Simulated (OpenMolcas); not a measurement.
**A OpenMolcas job on AlBFH3 (SMILES F[BH][AlH2])**

Wanted: the energy of AlBFH3.

Program for the calculation: OpenMolcas 26.06.

## Step 1: The structure to begin with

AlBFH3 has 6 atoms, charge 0, and is taken as a singlet. SMILES: `F[BH][AlH2]`. Geometry: a GFN2-xTB relaxation, a rough one for these elements and not checked as a minimum.

Bond lengths: F1–B2 1.338 Å, B2–Al3 2.095 Å, B2–H4 1.182 Å, Al3–H5 1.563 Å, Al3–H6 1.555 Å. Angles: F1–B2–Al3 92.2°, F1–B2–H4 113.1°, Al3–B2–H4 154.7°, B2–Al3–H5 109.8°, B2–Al3–H6 133.5°, H5–Al3–H6 116.6°.

## Step 2: The input as written

The input, job.inp:

```
* AlBFH3 RI-MP2
>>> EXPORT MOLCAS_PRINT=2
&GATEWAY
BasLib=$CurrDir
Coord
6
angstrom
F        0.048010      -1.382470      -0.882240
B       -0.890070      -0.677830      -0.240050
Al       0.498880       0.763420       0.377100
H       -1.966660      -1.160180      -0.319100
H        1.922370       0.387970      -0.149060
H        0.387480       2.069090       1.213350
Basis=aug-pcseg-1
Group=NoSym
&SEWARD
Low
&SCF
Iterations=2
PrOrbitals=1 1
&MBPT2
Frozen=7
```

The basis set aug-pcseg-1 is read from a file made from the Basis Set Exchange's data (not shown).

The run is started by

```console
$ export MOLCAS_MEM=1860
$ pymolcas job.inp > job.log
```

The log of the run:

```text
--- Start Module: gateway ---

                                              &GATEWAY

                       available to each process: 1.9 GB of memory, 1 thread

 Basis Set     1 Label: F.AUG-PCSEG-1
 Basis set is read from library:.
 basistype.tbl is not found

 Basis Set     2 Label: B.AUG-PCSEG-1
 Basis set is read from library:.
 basistype.tbl is not found

 Basis Set     3 Label: AL.AUG-PCSEG-1
 Basis set is read from library:.
 basistype.tbl is not found

 Basis Set     4 Label: H.AUG-PCSEG-1
 Basis set is read from library:.
 basistype.tbl is not found

++    Symmetry information:
      ---------------------

                    Character Table for C1

                             E
                    a        1  x, y, xy, Rz, z, xz, Ry, yz, Rx, I
--

++    Basis set information:
      ----------------------

      Basis set label: F.AUG-PCSEG-1.........

      Electronic valence basis set:
      ------------------
      Associated Effective Charge   9.000000 au
      Associated Actual Charge      9.000000 au
      Nuclear Model: Point charge

      Shell  nPrim  nBasis  Cartesian Spherical Contaminant
         s       9       4        X
         p       5       3        X
         d       2       2                 X

      Basis set label: B.AUG-PCSEG-1.........

[... 139 lines left out ...]
      Nuclear repulsion energy =   79.25361701
[... 43 lines left out ...]
++ Convergence information
                                   SCF        iterations: Energy and convergence statistics
[... 6 lines left out ...]
       No convergence after   1 Iterations
[... 4 lines left out ...]
 *                                             SCF/KS-DFT Program, Final results                                             *
 *                                                       Final Results                                                       *
[... 46 lines left out ...]
--

++    Molecular charges:
      ------------------

      Mulliken charges per centre and basis function type
      ---------------------------------------------------

                F1      B2      AL3     H4      H5      H6
      1s       3.8239  3.4216  4.6512  0.9868  1.3210  1.3361
      2px      1.8745  0.6512  2.6198 -0.0085  0.0149 -0.0359
      2pz      1.8375  0.2360  2.2498 -0.0006 -0.0040  0.0076
[... 8 lines of this table left out ...]
      N-E     -0.3940  0.1283  0.8552  0.0549 -0.3145 -0.3299

      Total electronic charge=   30.000000

      Total            charge=   -0.000000
--

++    Molecular properties:
      ---------------------

      Charge (e):
                      =   -0.0000
      Dipole Moment (debye):
      Origin of the operator (angstrom)=    0.0820   -0.1970   -0.1413
                   X= -1.4387E+00               Y=  4.2346E-01               Z=  5.7126E-01           Total=  1.6049E+00
      Quadrupole Moment (debye*angstrom):
      Origin of the operator (angstrom)=    0.0820   -0.1970   -0.1413
                  XX= -2.8717E+01              XY= -6.8955E-01              XZ=  1.2293E+00              YY= -2.9165E+01
                  YZ= -5.1944E+00              ZZ= -2.4151E+01
      In traceless form (debye*angstrom)
                  XX= -2.0592E+00              XY= -1.0343E+00              XZ=  1.8440E+00              YY= -2.7309E+00
                  YZ= -7.7915E+00              ZZ=  4.7901E+00
--

--- Stop Module: scf /rc=_RC_NOT_CONVERGED_ ---

.#######################.
.# Convergence problem #.
.#######################.

    Timing: Wall=2.29 User=1.96 System=0.25
```

Wall time 2.5 s (1 thread of Arm Neoverse V2, shared host).

## Step 3: Diagnosis

The run stopped without converging.

The fault: the iteration cap is too low for convergence.
